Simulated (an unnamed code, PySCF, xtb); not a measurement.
Pulling on the Si1–H2 bond in SiH4 (SMILES [SiH4]) (multiplicity 1 held, fragments rigid). Energies count from the point at 1.480 Å.
Geometry at that point (charge 0, multiplicity 1):
```xyz
5

Si     0.0000     0.0000     0.0000
H     -0.1836    -1.1463    -0.9184
H     -0.7386     1.1725    -0.5205
H      1.4402     0.3279     0.0981
H     -0.5179    -0.3540     1.3408
```

```csv
level,energy at R = 4.737 Å (kcal/mol),cost
GFN2-xTB,103.49,-
R-HF/3-21G,176.60,-
R-HF/6-31G*,178.50,-
U-HF/6-31G*,75.85,-
R-HF/cc-pV(T+d)Z,172.03,-
U-HF/cc-pV(T+d)Z,76.07,-
R-PBE/cc-pV(T+d)Z,120.12,×1
U-PBE/cc-pV(T+d)Z,91.23,-
R-r2SCAN/cc-pV(T+d)Z,129.14,×3
U-r2SCAN/cc-pV(T+d)Z,91.98,-
R-B3LYP/6-31G*,133.53,-
U-B3LYP/6-31G*,94.79,-
R-B3LYP/cc-pV(T+d)Z,131.34,×0.6
U-B3LYP/cc-pV(T+d)Z,95.20,-
R-wB97X-V/cc-pV(T+d)Z,159.57,×1
U-wB97X-V/cc-pV(T+d)Z,97.05,-
R-MP2/6-31G*,119.21,-
R-MP2/cc-pV(T+d)Z,129.43,-
U-MP2/cc-pV(T+d)Z,92.83,-
R-SCS-MP2/cc-pV(T+d)Z,121.65,-
U-SCS-MP2/cc-pV(T+d)Z,95.98,-
R-CCSD/cc-pV(T+d)Z,104.61,-
U-CCSD/cc-pV(T+d)Z,95.10,-
R-CCSD(T)/cc-pV(T+d)Z,85.76,×3
U-CCSD(T)/cc-pV(T+d)Z,95.30,-
"CASSCF(2,2)/cc-pV(T+d)Z",85.32,-
"SC-NEVPT2 on CASSCF(2,2)/cc-pV(T+d)Z",91.79,-
"FIC-NEVPT4(SD) on CASSCF(2,2)/cc-pV(T+d)Z",94.66,-
"FIC-MRCISD on CASSCF(2,2)/cc-pV(T+d)Z",94.52,-
"FIC-MRCISD+Q on CASSCF(2,2)/cc-pV(T+d)Z",95.24,-
```

The rows run from 75.85 (U-HF/6-31G*) to 178.50 kcal/mol (R-HF/6-31G*). In cc-pV(T+d)Z the value moves R-HF 172.03, R-MP2 129.43, R-CCSD 104.61, R-CCSD(T) 85.76, a shift of -86.27 from R-HF to R-CCSD(T). At this length coupled cluster on a closed-shell reference breaks down: R-CCSD ends too high and R-CCSD(T) too low (U-CCSD(T) gives 95.30, FIC-MRCISD+Q 95.24), which is a failure of the method and not the bond's true energy. The 4 U-functionals in cc-pV(T+d)Z without D3 or D4 span 5.82, from U-PBE to U-wB97X-V.

R- and RO- levels are restricted; in cc, def2 and unpolarised 6-31G sets they are followed outwards from rest. U- levels take the lowest unrestricted solution at each point, which mixes spins at long bonds. Active spaces are followed from a long bond inwards. Levels need not reach the same state.

Frozen-core correlation. Rows in 3-21G, 6-31G* carry no dispersion term and start afresh at each structure (6-31G* with six Cartesian d functions). MP2/6-31G* freezes PySCF's default core.

Doubts at one or more of the structures used: a restricted determinant that unrestricted orbitals would lower (R-HF/3-21G, R-HF/6-31G*, R-HF/cc-pV(T+d)Z, R-PBE/cc-pV(T+d)Z, R-r2SCAN/cc-pV(T+d)Z, R-B3LYP/6-31G*, R-B3LYP/cc-pV(T+d)Z, R-wB97X-V/cc-pV(T+d)Z, R-MP2/6-31G*, R-MP2/cc-pV(T+d)Z, R-SCS-MP2/cc-pV(T+d)Z, R-CCSD/cc-pV(T+d)Z, R-CCSD(T)/cc-pV(T+d)Z); a spin-contaminated determinant (U-HF/6-31G*, U-HF/cc-pV(T+d)Z, U-PBE/cc-pV(T+d)Z, U-r2SCAN/cc-pV(T+d)Z, U-B3LYP/6-31G*, U-B3LYP/cc-pV(T+d)Z, U-wB97X-V/cc-pV(T+d)Z, U-MP2/cc-pV(T+d)Z, U-SCS-MP2/cc-pV(T+d)Z, U-CCSD/cc-pV(T+d)Z, U-CCSD(T)/cc-pV(T+d)Z); other coupled-cluster roots lie near (R-CCSD/cc-pV(T+d)Z, R-CCSD(T)/cc-pV(T+d)Z); T1 above 0.05 (R-CCSD/cc-pV(T+d)Z, R-CCSD(T)/cc-pV(T+d)Z).

Codes used: unnamed code (Gaussian basis) for Hartree–Fock, density functionals and correlated methods; PySCF for 3-21G rows, 6-31G* rows; xtb for the GFN methods. Each number belongs to the level named beside it. The GFN methods have no spin term and hold the electronic entropy of 300 K.

Costs are rough ratios of core time to R-PBE/cc-pV(T+d)Z (about 1.2 s over the structures, on one shared machine); a dash marks a level with no comparable run of its own.

The unnamed code is a quantum-chemistry and plane-wave program.
